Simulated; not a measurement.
Two isomers of C3H4O2: A = `O=C/C=C\O`, B = `C=COC=O`.

Calculated with an electronic-structure code (gas phase, PBE0-D4/def2-TZVP geometries, no zero-point term in ΔE). CBS: MP2 limit from def2 TZ/QZ plus the TZ coupled-cluster correction, frozen cores. Functionals use def2-TZVPP. B3LYP here is the variant with VWN-RPA as its local correlation; programs differ in this. Each species was taken in one conformer, which may not be the lowest.

**Question.** Which isomer does CCSD(T)/CBS put lower? Give the gap. (Estimate.)

**Answer.** The calculation gave: A, by 29.5 kJ/mol.

**Question.** Give E(B) − E(A) in kJ/mol with r2SCAN-D4, HF/def2-TZVPP, CCSD(T)/def2-TZVPP, LDA (SPW92), B3LYP-D4, BLYP-D4, B2PLYP. (Best estimate.)

**Answer.** The program gave: r2SCAN-D4 43.8, HF/def2-TZVPP 7.7, CCSD(T)/def2-TZVPP 27.4, LDA (SPW92) 58.7, B3LYP-D4 34.9, BLYP-D4 38.5, B2PLYP 33.1. None reverses the order clearly.

**Question.** Does the order hold for the free energy at 298.15 K (harmonic terms from PBE0-D4)? (Best estimate.)

**Answer.** The calculation gave: Yes: G(B) − G(A) = +24.9 kJ/mol, for one conformer each.

Largest T1 diagnostic: 0.018.

In def2-TZVPP, CCSD(T) changes the Hartree–Fock value by +19.8 kJ/mol (the triples alone add +5.3 kJ/mol) and MP2 changes it by +26.0 kJ/mol. From r2SCAN to r2SCAN0 (25 % exact exchange), in def2-TZVPP and without D4, E(B) − E(A) moves by −4.8 kJ/mol.

Wall-clock times of runs on species here (9 atoms): BLYP-D4/def2-TZVPP single point (2 runs), 1.5 to 2.5 s each; B3LYP-D4/def2-TZVPP single point (2 runs), 4.1 to 4.7 s each; PBE0-D4/def2-TZVP relaxation (2 runs), 21 to 28 s each; PBE0-D4/def2-TZVP vibrational analysis (2 runs), 84 s to 2.3 min each. They ran on 2 threads of Arm Neoverse V1 (where recorded). Some hosts were shared, and the program was a development build.
